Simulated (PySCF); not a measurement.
dihydrogen (H2), singlet, at the geometry of the source list; MP2/cc-pVTZ run with PySCF.

PySCF was given this input:
```python
from pyscf import gto, scf, mp

mol = gto.M(
    atom='''
H     0.000000    0.000000    0.368583
H     0.000000    0.000000   -0.368583
''',
    basis='cc-pvtz',
    charge=0,
    spin=0,
    verbose=4,
)

mf = scf.RHF(mol)
mf.kernel()

pt = mp.MP2(mf)
pt.kernel()
print('E(MP2) = %.10f' % pt.e_tot)
```

It wrote (shortened):

```
PySCF version 2.14.0

[INPUT] verbose = 4
[INPUT] num. atoms = 2
[INPUT] num. electrons = 2
[INPUT] charge = 0
[INPUT] spin (= nelec alpha-beta = 2S) = 0
[INPUT] symmetry False subgroup None
[INPUT] Mole.unit = angstrom
[INPUT] Symbol           X                Y                Z      unit          X                Y                Z       unit  Magmom
[INPUT]  1 H      0.000000000000   0.000000000000   0.368583000000 AA    0.000000000000   0.000000000000   0.696520924171 Bohr   0.0
[INPUT]  2 H      0.000000000000   0.000000000000  -0.368583000000 AA    0.000000000000   0.000000000000  -0.696520924171 Bohr   0.0

nuclear repulsion = 0.717853524063779
number of shells = 12
number of NR pGTOs = 32
number of NR cGTOs = 28
basis = cc-pvtz
ecp = {}

******** <class 'pyscf.scf.hf.RHF'> ********
method = RHF
initial guess = minao
damping factor = 0
level_shift factor = 0
DIIS = <class 'pyscf.scf.diis.CDIIS'>
diis_start_cycle = 1
diis_space = 8
diis_damp = 0
SCF conv_tol = 1e-09
SCF conv_tol_grad = None
SCF max_cycles = 50
direct_scf = True
direct_scf_tol = 1e-13
Set gradient conv threshold to 3.16228e-05
Initial guess from minao.
init E= -0.813770792821062
  HOMO = -0.556415718980177  LUMO = 0.136111461986469  gap/eV = 18.84462
cycle= 1 E= -1.13202924217969  delta_E= -0.318  |g|= 0.0448  |ddm|= 0.472
  HOMO = -0.603103128555432  LUMO = 0.164204603603146  gap/eV = 20.87951
cycle= 2 E= -1.13295327573591  delta_E= -0.000924  |g|= 0.00708  |ddm|= 0.0316
  HOMO = -0.595932224746733  LUMO = 0.167438159154108  gap/eV = 20.77237
cycle= 3 E= -1.13298407650118  delta_E= -3.08e-05  |g|= 0.000761  |ddm|= 0.00831
  HOMO = -0.595568001841436  LUMO = 0.167648534222315  gap/eV = 20.76818
cycle= 4 E= -1.13298435083207  delta_E= -2.74e-07  |g|= 2.74e-05  |ddm|= 0.00109
  HOMO = -0.595565089015256  LUMO = 0.167653856674128  gap/eV = 20.76825
cycle= 5 E= -1.13298435116184  delta_E= -3.3e-10  |g|= 1.08e-06  |ddm|= 4.13e-05
  HOMO = -0.595564220190201  LUMO = 0.167653762776608  gap/eV = 20.76822
Extra cycle  E= -1.13298435116239  delta_E= -5.51e-13  |g|= 1.99e-07  |ddm|= 9.78e-07
converged SCF energy = -1.13298435116239

******** <class 'pyscf.mp.mp2.RMP2'> ********
nocc = 1, nmo = 28
E(RMP2) = -1.16464976109984  E_corr = -0.0316654099374469
E(SCS-RMP2) = -1.17098284308733  E_corr = -0.0379984919249363
E_corr(same-spin) = 2.08166817117217e-17
E_corr(oppo-spin) = -0.0316654099374469
E(MP2) = -1.1646497611
```
